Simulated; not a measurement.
## Reading a saddle point

A first-order saddle point of CH8NSi, doublet, PBE0-D4/def2-TZVP, with one imaginary mode of 1154i cm⁻¹:

| atom | x (Å) | y (Å) | z (Å) |
| --- | --- | --- | --- |
| H1 | -0.0844 | -0.4321 | -0.1268 |
| C2 | 0.6021 | 0.4573 | -1.1404 |
| N3 | 0.8079 | 1.7386 | -0.6266 |
| Si4 | -0.8516 | -1.3177 | 1.0762 |
| H5 | -0.1079 | 0.4155 | -1.9628 |
| H6 | 1.5163 | -0.1037 | -1.3178 |
| H7 | -0.0382 | 2.2507 | -0.4253 |
| H8 | 1.4415 | 1.7796 | 0.1579 |
| H9 | -1.9128 | -2.1867 | 0.4921 |
| H10 | 0.1196 | -2.1888 | 1.7986 |
| H11 | -1.4924 | -0.4126 | 2.0749 |

Basis: def2-TZVPP and def2-QZVPP; cores frozen in the correlated methods; orbitals are unrestricted. Extrapolation: Hartree–Fock as exp(−7.88 √X), correlation as X^−2.97.

**Question.** Which contacts change along the imaginary mode, and what lies on either side? (A judgement: the text doesn't fix the answer.)

**Answer.** The calculation gives: The step is CH₅N ([CH3][NH2]) + SiH₃ → CH₄N ([CH2][NH2]) + SiH₄, with the molecules in contact on both sides. Shortening one way: H1–Si4; lengthening the same way: H1–C2.
```tsv
pair	one side (Å)	saddle (Å)	other side (Å)
H1–Si4	3.44	1.68	1.48
H1–C2	1.10	1.51	3.09
```

**Question.** Which side is lower, and how far does the saddle lie above each? (An estimate is asked for; the value comes from the calculation.)

**Answer.** By the calculation: The side with H1–C2 short is lower by 2.64 kcal/mol; the saddle lies 16.71 kcal/mol above it and 14.07 kcal/mol above the other (CCSD(T) at an estimated basis limit (MP2 extrapolated from triple and quadruple zeta, plus CCSD(T) − MP2 in triple zeta); electronic energies).

T1 diagnostic: at most 0.017. ⟨S²⟩ of the unrestricted Hartree–Fock references: 0.75 to 0.78 (a pure state has 0.75).

Radical steps of this kind take place in plasma deposition and etching.

Labels in which every atom is bracketed show which atoms are joined, not bond orders.

For scale, one of the runs: CCSD(T)/def2-TZVPP, 216 basis functions, launched by `dft run in.yaml --threads 4 --pin off --events-out ev --progress --plain --max-ram 9574MiB`. Hardware: 4 CPU threads of an Arm Neoverse V1, shared host. Wall time 2.8 min; peak host memory 8.2 GiB.
